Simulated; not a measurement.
Working through vertical energies of changing the electron count of C2H4FNO, SMILES NC(O)=CF

With the DFT code, driven from Python.

Run as a notebook:

```python
import dft as az


def total_energy(molecule, charge=0, unpaired=0):
    calc = (
        molecule.calculation()
        .basis(gaussian="def2-SVP")
        .functional("R2SCAN0")
    )
    if charge:
        calc = calc.charge(charge)
    if unpaired:
        calc = calc.spin("collinear", total=unpaired)
    return calc.run().report["free_energy_ev"]
```

```python
mol = (
    az.Crystal.molecule()
    .atom("N", (1.2109, -0.1032, 0.3421))
    .atom("C", (-0.0855, -0.1236, -0.233))
    .atom("O", (-0.1159, -0.4997, -1.5564))
    .atom("C", (-1.1596, 0.1439, 0.3849))
    .atom("F", (-1.2772, 0.5032, 1.6631))
    .atom("H", (1.1059, 0.3439, 1.2731))
    .atom("H", (1.8119, 0.5244, -0.2239))
    .atom("H", (0.8137, -0.9283, -1.662))
    .atom("H", (-2.2157, 0.0932, -0.0049))
)
```

```python
parent = total_energy(mol, 0, 0)
cation = total_energy(mol, 1, 1)
print(f"E(N)   = {parent:.5f} eV")
print(f"E(N-1) = {cation:.5f} eV  (1 unpaired)")
print(f"vertical ionisation energy {cation - parent:.3f} eV")
```

    E(N)   = -8379.72293 eV
    E(N-1) = -8371.10016 eV  (1 unpaired)
    vertical ionisation energy 8.623 eV

At this unrelaxed geometry removing an electron costs 8.62 eV.

Reading the output:
- Total energies depend on the basis set; only differences at equal settings carry meaning.
- The geometry is a force-field or estimated start, not a minimum of this method, and the basis set is short of its limit. All parts are taken at fixed geometry, without zero-point energy. At an unrelaxed start these energies can be a whole eV from those at the minimum, and a small affinity can change sign.
- Timing: 14 s on 1 thread of Arm Neoverse V2, with other jobs on the host, peak memory 0.32 GiB.
